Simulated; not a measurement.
Results of PBE (PAW) for bcc Na.

A relaxed, unreconstructed slab of the (311) face has 22 atoms, two equal faces of 58.421 Å² each and an energy of -32699.4415 eV. A bulk cell of 11 atoms with the same orientation and in-plane k mesh has -16350.5812 eV. Energies are extrapolated to zero smearing.

Numerical settings: plane-wave cutoff 500 eV, 10×10×1 k mesh (along the axes of the cell as run), Fermi–Dirac smearing 0.1 eV, scalar-relativistic PAW data made under PBE.

Worked out: γ = (E_slab − N E_bulk per atom)/2A = [-32699.4415 − 22 × (-16350.5812/11)]/(2 × 58.421) = 0.0147 eV/Å². With 16.022 J/m² per eV/Å² this is 0.24 J/m², or 0.86 eV per surface cell and face.

The program is an electronic-structure code.
